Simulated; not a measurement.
Input file for the program: R-CCSD(T)/def2-TZVPPD on C2H6 (SMILES CC). Files ending in .json are basis or fitting sets from the Basis Set Exchange.

Input:
```yaml
crystal:
  periodic: [false, false, false]
  atoms:
    - {symbol: C, position_ang: [-0.53414672, 0.50470735, 0.23525862]}
    - {symbol: C, position_ang: [0.64776905, -0.40014254, -0.09892718]}
    - {symbol: H, position_ang: [-1.27095892, 0.50868097, -0.57027818]}
    - {symbol: H, position_ang: [-0.21467143, 1.53766803, 0.38995405]}
    - {symbol: H, position_ang: [-1.03851712, 0.17205003, 1.14417659]}
    - {symbol: H, position_ang: [0.32165146, -1.42784252, -0.26844102]}
    - {symbol: H, position_ang: [1.37466540, -0.42503426, 0.71506768]}
    - {symbol: H, position_ang: [1.16545239, -0.06344294, -0.99935610]}
basis:
  gaussian:
    orbitals: def2-TZVPPD.json
magnetization: {spin_polarized: false}
correlation: {method: ccsd_t, electrons: outside_noble_gas}
scf: {lower_state_search: off}
```

The head of its log:

```
WARN dft: RAYON_NUM_THREADS=1 ignored (pool sized by the plan → 1); use --threads N
Functional definition: HF
these checks for a lower state are left out or cut short: stability, starts, cluster_reference, orbital_swaps, neighbouring_geometries, increment
integrals: 0.57 GiB planned
979 factors; integrals over basis functions are off by at most 9.9e-4 eV
mean field: 0.36 GiB planned
mean field evaluation 1: about -2154.8662 eV, gradient 2.8e1 eV
mean field evaluation 2: about -2154.8659 eV, gradient 2.8e1 eV
mean field evaluation 4: about -2156.8048 eV, gradient 2.4e0 eV
mean field evaluation 8: about -2156.8273 eV, gradient 3.8e-4 eV
mean field -2156.82728916 eV, -79.2619409267 hartree, gradient 6.5e-7 eV, S^2 0.000000; 0 other end points of the search recorded, 0 dependent functions left out
2 core orbitals not correlated
reference -2156.82728916 eV, -79.2619409267 hartree; 7, 7 occupied and 167, 167 virtual orbitals, 979 factors
```

**Question.** What total energy does the run end on?

**Answer.** -79.6770 hartree (reference determinant -79.2619, T1 diagnostic 0.008).
